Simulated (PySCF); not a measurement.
Donors bound to In(Cl)3. Gas-phase values, no solvent. One relaxed conformer stands for each flexible species; it need not be the lowest. Strings in code marks are SMILES.

Computed with PBE-D3(BJ)/def2-TZVP // B3LYP-D3(BJ)/def2-SVP run with PySCF. All candidates: neutral, multiplicity 1. 

| Quantity | Value |
|---|---|
| dipole moment | 1.75 D |
| HOMO–LUMO gap | 6.26 eV |
| HOMO | -6.07 eV |

**Question.** Identify which member has these values.
A) `N`
B) [In(Cl)3(N(CH3)3)]
C) `COC`
D) `c1ccncc1`

**Answer.** A, `N`. The others give [In(Cl)3(N(CH3)3)]: 6.02 D, 4.44 eV, -7.22 eV; `COC`: 1.09 D, 6.38 eV, -5.84 eV; `c1ccncc1`: 2.16 D, 4.04 eV, -5.84 eV
